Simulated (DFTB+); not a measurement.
# C2H3S− (SMILES C=C[S-]) at DFTB2

Aim: the vertical singlet–triplet gap of C2H3S− at DFTB2, from 2 runs. 

Program for the calculation: DFTB+ 25.1.

2 further runs of the same task are left out: 2 set aside as unsound or not needed.

## (1) The system as given

C2H3S−: 6 atoms, total charge -1, spin state singlet. SMILES: `C=C[S-]`. The coordinates come from a GFN2-xTB relaxation.

Bond lengths: C1–C2 1.339 Å, C2–S3 1.705 Å, C1–H4 1.079 Å, C1–H5 1.084 Å, C2–H6 1.095 Å. Angles: C1–C2–S3 127.1°, C1–C2–H6 118.2°, S3–C2–H6 114.7°, C2–C1–H4 121.5°, C2–C1–H5 121.8°, H4–C1–H5 116.7°.

## (2) Energy and forces at DFTB2

Input file dftb_in.hsd:

```
Geometry = GenFormat {
  6 C
  C S H
     1  1     -0.460730      0.221690     -0.536290
     2  1      0.382310     -0.064990      0.464320
     3  2      0.942830     -1.607330      0.925770
     4  3     -0.871980     -0.551520     -1.166630
     5  3     -0.761760      1.239390     -0.754870
     6  3      0.769320      0.762760      1.067700
}
Hamiltonian = DFTB {
  SCC = Yes
  SlaterKosterFiles = Type2FileNames {
    Prefix = "slakos/"
    Separator = ""
    Suffix = ".spl"
    LowerCaseTypeName = Yes
  }
  MaxAngularMomentum {
    C = "p"
    S = "d"
    H = "s"
  }
  Charge = -1
  SCCTolerance = 1e-08
  MaxSCCIterations = 300
  Filling = Fermi {
    Temperature [K] = 300
  }
  SpinPolarisation = Colinear {
    UnpairedElectrons = 0
  }
  SpinConstants {
    ShellResolvedSpin = No
    C = -0.023
    S = -0.016
    H = -0.072
  }
}
Analysis {
  PrintForces = Yes
}
Options {
  WriteResultsTag = Yes
}
ParserOptions {
  ParserVersion = 14
}
```

On the command line:

```bash
$ dftb+ > run.log
```

The log of the run:

```text
|  DFTB+ development version (commit: a23bfb2)

Reading input file 'dftb_in.hsd'
Parser version: 14

--------------------------------------------------------------------------------
Reading SK-files:
./slakos/cc.spl
./slakos/cs.spl
./slakos/ch.spl
./slakos/ss.spl
./slakos/sh.spl
./slakos/hh.spl
Done.

Processed input in HSD format written to 'dftb_pin.hsd'

Starting initialization...
--------------------------------------------------------------------------------
WARNING!
-> Dipole printed for a charged system : origin dependent quantity
OpenMP threads:              1
Chosen random seed:          390270270
Current stacksize:           unlimited
Mode:                        Static calculation
Self consistent charges:     Yes
SCC-tolerance:                 0.100000E-07
Max. scc iterations:                    300
Shell resolved Hubbard:      No
Spin polarisation:           Yes
Nr. of up electrons:             9.000000
Nr. of down electrons:           9.000000
Periodic boundaries:         No
Electronic solver:           Relatively robust
Mixer:                       Broyden mixer
Mixing parameter:                  0.200000
Nr. of chrg. vec. in memory:            300
Max. SCC-cycles:                        300
Electronic temperature:              0.950045E-03 H      0.258520E-01 eV
Initial charges:             Set automatically (system chrg:  -0.100E+01)
Included shells:             C:  s, p
                             S:  s, p, d
                             H:  s
Spin coupling constants:     C   1(s)-1(s):  -0.230000E-01
                             C   1(s)-2(p):  -0.230000E-01
                             C   2(p)-1(s):  -0.230000E-01
                             C   2(p)-2(p):  -0.230000E-01
                             S   1(s)-1(s):  -0.160000E-01
                             S   1(s)-2(p):  -0.160000E-01
                             S   1(s)-3(d):  -0.160000E-01
                             S   2(p)-1(s):  -0.160000E-01
                             S   2(p)-2(p):  -0.160000E-01
                             S   2(p)-3(d):  -0.160000E-01
                             S   3(d)-1(s):  -0.160000E-01
                             S   3(d)-2(p):  -0.160000E-01
                             S   3(d)-3(d):  -0.160000E-01
                             H   1(s)-1(s):  -0.720000E-01
Extra options:
                             Mulliken analysis
                             Force calculation
Force type                   original

--------------------------------------------------------------------------------

***  Geometry step: 0

 iSCC Total electronic   Diff electronic      SCC error
    1   -0.70806530E+01    0.00000000E+00    0.47469133E+00
    2   -0.69361630E+01   -0.70806530E+01    0.60223840E+00
    3   -0.71084842E+01    0.14448999E+00    0.14001405E+00
    4   -0.71195891E+01   -0.17232119E+00    0.26400980E-01
    5   -0.71202037E+01   -0.11104915E-01    0.12673278E-01
    6   -0.71202583E+01   -0.61456875E-03    0.13095023E-01
    7   -0.71202828E+01   -0.54626210E-04    0.82045018E-02
    8   -0.71202968E+01   -0.24427124E-04    0.19363728E-02
    9   -0.71202974E+01   -0.14072968E-04    0.51876248E-03
   10   -0.71202975E+01   -0.62106914E-06    0.17248230E-03
   11   -0.71202975E+01   -0.59538843E-07    0.14298359E-04
   12   -0.71202975E+01   -0.69075359E-08    0.39777205E-05
   13   -0.71202975E+01   -0.25998759E-10    0.14541215E-06
   14   -0.71202975E+01   -0.38058445E-11    0.22438548E-06
   15   -0.71202975E+01    0.79936058E-14    0.35808334E-09

Total Energy:                       -6.9854490473 H         -190.0837 eV
Extrapolated to 0K:                 -6.9854490473 H         -190.0837 eV
Total Mermin free energy:           -6.9854490473 H         -190.0837 eV
Force related energy:               -6.9854490473 H         -190.0837 eV

--------------------------------------------------------------------------------
--------------------------------------------------------------------------------
--------------------------------------------------------------------------------
Missing                                +       0.01 (100.0%)       0.01 (100.0%)
Total                                  =       0.01 (100.0%)       0.01 (100.0%)
--------------------------------------------------------------------------------
```

detailed.out:

```text
Fermi distribution function

Calculation with static geometry

********************************************************************************
 iSCC Total electronic   Diff electronic      SCC error
   15   -0.71202975E+01    0.79936058E-14    0.35808334E-09
********************************************************************************

 Total charge:    -1.00000000

 Atomic gross charges (e)
 Atom           Charge
    1      -0.37527960
    2       0.07153022
    3      -0.73310845
    4       0.04646283
    5       0.01240734
    6      -0.02201234

Nr. of electrons (up):      9.00000000
Atom populations (up)
 Atom       Population
    1       2.18763980
    2       1.96423489
    3       3.36655422
    4       0.47676859
    5       0.49379633
    6       0.51100617

l-shell populations (up)
 Atom Sh.   l       Population
    1   1   0       0.62075344
    1   2   1       1.56688636
    2   1   0       0.61067966
    2   2   1       1.35355523
    3   1   0       0.93156479
    3   2   1       2.41672362
    3   3   2       0.01826581
    4   1   0       0.47676859
    5   1   0       0.49379633
    6   1   0       0.51100617

Orbital populations (up)
 Atom Sh.   l   m       Population  Label
    1   1   0   0       0.62075344  s
    1   2   1  -1       0.45332052  p_y
    1   2   1   0       0.53921459  p_z
    1   2   1   1       0.57435126  p_x
    2   1   0   0       0.61067966  s
    2   2   1  -1       0.45020511  p_y
    2   2   1   0       0.45044271  p_z
    2   2   1   1       0.45290741  p_x
    3   1   0   0       0.93156479  s
    3   2   1  -1       0.62535339  p_y
    3   2   1   0       0.91443316  p_z
    3   2   1   1       0.87693707  p_x
    3   3   2  -2       0.00709292  d_xy
    3   3   2  -1       0.00741516  d_yz
    3   3   2   0       0.00220398  d_z2
    3   3   2   1       0.00054341  d_xz
    3   3   2   2       0.00101035  d_x2-y2
    4   1   0   0       0.47676859  s
    5   1   0   0       0.49379633  s
    6   1   0   0       0.51100617  s

Nr. of electrons (down):      9.00000000
Atom populations (down)
 Atom       Population
    1       2.18763980
    2       1.96423489
    3       3.36655422
    4       0.47676859
    5       0.49379633
    6       0.51100617

l-shell populations (down)
 Atom Sh.   l       Population
    1   1   0       0.62075344
    1   2   1       1.56688636
    2   1   0       0.61067966
    2   2   1       1.35355523
    3   1   0       0.93156479
    3   2   1       2.41672362
    3   3   2       0.01826581
    4   1   0       0.47676859
    5   1   0       0.49379633
    6   1   0       0.51100617

Orbital populations (down)
 Atom Sh.   l   m       Population  Label
    1   1   0   0       0.62075344  s
    1   2   1  -1       0.45332052  p_y
    1   2   1   0       0.53921459  p_z
    1   2   1   1       0.57435126  p_x
    2   1   0   0       0.61067966  s
    2   2   1  -1       0.45020511  p_y
    2   2   1   0       0.45044271  p_z
    2   2   1   1       0.45290741  p_x
    3   1   0   0       0.93156479  s
    3   2   1  -1       0.62535339  p_y
    3   2   1   0       0.91443316  p_z
    3   2   1   1       0.87693707  p_x
    3   3   2  -2       0.00709292  d_xy
    3   3   2  -1       0.00741516  d_yz
    3   3   2   0       0.00220398  d_z2
    3   3   2   1       0.00054341  d_xz
    3   3   2   2       0.00101035  d_x2-y2
    4   1   0   0       0.47676859  s
    5   1   0   0       0.49379633  s
    6   1   0   0       0.51100617  s

Spin  up
Fermi level:                         0.1409744244 H            3.8361 eV
Band energy:                        -1.1053257286 H          -30.0774 eV
TS:                                  0.0000000000 H            0.0000 eV
Band free energy (E-TS):            -1.1053257286 H          -30.0774 eV
Extrapolated E(0K):                 -1.1053257286 H          -30.0774 eV
Input / Output electrons (up):      9.0000000000      9.0000000000

Spin  down
Fermi level:                         0.1409744244 H            3.8361 eV
Band energy:                        -1.1053257286 H          -30.0774 eV
TS:                                  0.0000000000 H            0.0000 eV
Band free energy (E-TS):            -1.1053257286 H          -30.0774 eV
Extrapolated E(0K):                 -1.1053257286 H          -30.0774 eV
Input / Output electrons (down):      9.0000000000      9.0000000000

Energy H0:                          -7.2749655102 H         -197.9619 eV
Energy SCC:                          0.1546679951 H            4.2087 eV
Energy SPIN:                         0.0000000000 H            0.0000 eV
Total Electronic energy:            -7.1202975151 H         -193.7532 eV
Repulsive energy:                    0.1348484678 H            3.6694 eV
Total energy:                       -6.9854490473 H         -190.0837 eV
Extrapolated to 0:                  -6.9854490473 H         -190.0837 eV
Total Mermin free energy:           -6.9854490473 H         -190.0837 eV
Force related energy:               -6.9854490473 H         -190.0837 eV

Non-constrained calculation

SCC converged

Total Forces
    1     -0.012686336937      0.007492303632     -0.014640737071
    2      0.015833787420     -0.013110994351      0.017553802418
    3      0.004125577179     -0.013216497043      0.003081468190
    4     -0.004957861565     -0.006835611822     -0.007075389607
    5     -0.003707597822      0.010486465309     -0.003057602840
    6      0.001392431725      0.015184334275      0.004138458911

Maximal derivative component:        0.175538E-01 au

Warning: dipole moment is not defined absolutely!
Dipole moment:   -1.05417978    2.00965734   -1.00399561 au
Dipole moment:   -2.67945795    5.10803986   -2.55190249 Debye
```

Wall time 0.06 s (1 thread of Intel Xeon 6975P-C (Granite Rapids), shared host).

[end of part 1 of 2]
